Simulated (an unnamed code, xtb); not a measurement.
C5H12O: which of two isomers lies lower

We compare a, `CCC(C)(C)O`, a singlet, with b, `CCC(O)CC`, a singlet. Both are isolated molecules in the gas phase, relaxed with r2SCAN-D4/def2-SVP, each in the lowest conformer that the search found.

Q: Estimate E(b) − E(a) at the level CCSD(T)/def2-SVP + ΔMP2/def2-TZVPP.

A: Calculated at CCSD(T)/def2-SVP + ΔMP2/def2-TZVPP: E(b) − E(a) = +15.1 kJ/mol, so structure a lies lower.

The same difference at several levels:

```tsv
level	geometry	E(b) − E(a) (kJ/mol)	departure from the last row (kJ/mol)	job, with rough time for the two
GFN2-xTB	GFN2-xTB	+7.0	−8.1	optimisation
HF/STO-3G	GFN2-xTB	+1.8	−13.2	single point, 0.58 s
r2SCAN-D4/def2-SVP//GFN2-xTB	GFN2-xTB	+10.9	−4.2	single point, 4.3 s
r2SCAN-D4/def2-SVP	r2SCAN-D4/def2-SVP	+10.4	−4.7	optimisation, 40 s
HF/def2-SVP	r2SCAN-D4/def2-SVP	+4.2	−10.9	part of the CCSD(T) run
MP2/def2-SVP	r2SCAN-D4/def2-SVP	+14.1	−1.0	part of the CCSD(T) run
CCSD(T)/def2-SVP	r2SCAN-D4/def2-SVP	+12.4	−2.7	single point
CCSD(T)/def2-SVP + ΔMP2/def2-TZVPP	r2SCAN-D4/def2-SVP	+15.1		single point, 87 s
```

As drawn, both hold the same kinds of bond in the same numbers. Structure a has 3 methyl groups, b 2.

HF/STO-3G finds them nearly level. The largest departure from CCSD(T)/def2-SVP + ΔMP2/def2-TZVPP is that of HF/STO-3G, 13.2 kJ/mol. The last row adds to CCSD(T) the change of the MP2 difference between the two basis sets, here +2.7 kJ/mol.

With thermal terms from frequencies at re-optimised GFN2-xTB minima (ideal gas, soft modes damped towards free rotors, one conformer each, 298.15 K, 1 atm): the zero-point term adds +2.0 kJ/mol; ΔH is +16.9 and ΔG +15.7 kJ/mol.

Tabulated enthalpies of formation at 298 K are −329.3 kJ/mol for a (CRC Handbook of Chemistry and Physics) and −314.9 kJ/mol for b (CRC Handbook of Chemistry and Physics), a difference of +14.4 kJ/mol. Calculated less tabulated ΔH, with the same thermal term: GFN2-xTB −5.6, HF/STO-3G −10.7, r2SCAN-D4/def2-SVP//GFN2-xTB −1.7, r2SCAN-D4/def2-SVP −2.2, HF/def2-SVP −8.4, MP2/def2-SVP +1.6, CCSD(T)/def2-SVP −0.1, CCSD(T)/def2-SVP + ΔMP2/def2-TZVPP +2.5 kJ/mol. Handbook values carry no stated uncertainty.

The correlated steps freeze 6 core orbitals. Run with the unnamed code, xtb 6.7.1; the last row on 2 threads of Intel(R) Xeon(R) Platinum 8375C CPU @ 2.90GHz (Ice Lake) on a shared host.
